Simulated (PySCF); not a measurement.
# Does the structure fit the spectrum?

A compound C$_{4}$H$_{4}$O$_{2}$ gives the data below (simulated from a calculation) and was assigned the structure `O=C1CC=CO1`.

$^{13}$C{$^{1}$H} NMR (computed): δ 166.9 (C), 156.7 (C), 91.8 (CH2), 43.7 (CH2).

$^{1}$H NMR (300 MHz, computed): δ 5.23 (dt, J = 3.1, 2.3 Hz, 1H), 4.58 (dt, J = 3.1, 1.8 Hz, 1H), 3.54 (t, J = 2.1 Hz, 2H).

Method: PBE0-D3(BJ)/def2-SVP structure, PBE0/pcSseg-1 with gauge-including orbitals, J: B3LYP/pcJ-1 (without the spin–dipole term), in PySCF (non-relativistic Hamiltonian, one computed conformer, averaged over atoms made equivalent by symmetry, fast rotation or ring inversion, no solvent model).

References, each an isolated molecule treated in the same way: $^{1}$H and $^{13}$C against TMS.

(1) Compare with the shifts computed for the proposed structure, pairing carbons in order of shift.

(2) Which isomer fits?

Answers

(1) Atoms are numbered as in `[O:1]=[C:2]1[CH2:3][CH:4]=[CH:5][O:6]1`. Each H is labelled by its parent atom.

```
atom  computed for proposal  given list  difference
  C2                  177.0       166.9       +10.1
  C5                  152.3       156.7        -4.4
  C4                  109.3        91.8       +17.5
  C3                   33.5        43.7       -10.2
```

The rms difference is 11.5 ppm and the largest +17.5 ppm at C4 (β carbon of an enol-ether or enamine type C=C). The carbon types in order of shift don't match either: C, CH, CH, CH2 for the proposal against C, C, CH2, CH2 in the data. The proposal doesn't fit.

(2) SMILES C=C1CC(=O)O1.

1. Carbon types of the structure: 2 × C, 2 × CH2, which accounts for all hydrogens.
2. δC 166.9: ester carbonyl carbon; it is a carbonyl in resonance with an O or N lone pair, the region of acids, esters and amides.
3. δC 156.7: alkene carbon bearing oxygen; an sp2 carbon further deshielded by the attached heteroatom.
4. δC 91.8: β carbon of an enol-ether or enamine type C=C; the O or N lone pair pushes π density onto this β carbon and shields it.
5. δC 43.7: sp3 CH2 α to a carbonyl; the adjacent C=O deshields it moderately.
6. The protons at 5.23 and 4.58 share a coupling of 3.1 Hz (geminal).

This is the structure that produced the data.

Splittings below 1 Hz are ignored in the labels, and close J values are merged. Shifts are as computed. Against solution values, carbons near 30 ppm lie about +2 ppm off and those near 130 ppm about +5 ppm. Of 1211 compounds with measured shifts, 218 miss one by over three times the rms of a fit or turn the order of signals round; such compounds aren't used in these exercises.

Wall times with 10 atoms in the input: PBE0/pcSseg-1 NMR shielding (2 runs), 8.7 to 8.9 s each; B3LYP/pcJ-1 indirect spin-spin coupling, 16 s. They ran on one thread (processor not recorded). The times give a sense of scale, and aren't a controlled comparison.
